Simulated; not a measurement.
Input:

Input:
```yaml
crystal:
  periodic: [false, false, false]
  atoms:
    - {symbol: C, position_ang: [-0.04887922, 0.02816407, 0.01029449]}
    - {symbol: O, position_ang: [0.09072173, 1.27310310, -0.27738523]}
    - {symbol: O, position_ang: [-1.23147366, -0.37305957, 0.26682771]}
    - {symbol: H, position_ang: [-1.91131900, 0.32935391, 0.20573748]}
    - {symbol: C, position_ang: [1.05439472, -0.94695257, 0.03698835]}
    - {symbol: H, position_ang: [1.93332978, -0.51883307, 0.52200439]}
    - {symbol: H, position_ang: [0.74223535, -1.85924173, 0.53822897]}
    - {symbol: H, position_ang: [1.32196362, -1.18489202, -0.99951600]}
    - {symbol: H, position_ang: [1.00671254, 1.54599575, -0.46569164]}
basis:
  gaussian:
    orbitals: aug-cc-pVDZ
total_charge: 1
magnetization: {spin_polarized: false}
correlation: {method: ccsd_t, electrons: outside_noble_gas}
output: {forces: true}
```

Q: Predict the final energy.

A: -228.88066 Eh (CCSD(T)/aug-cc-pVDZ). The basis has 137 functions. The run takes roughly 6 core-minutes.

It need not be the lowest isomer of its formula.
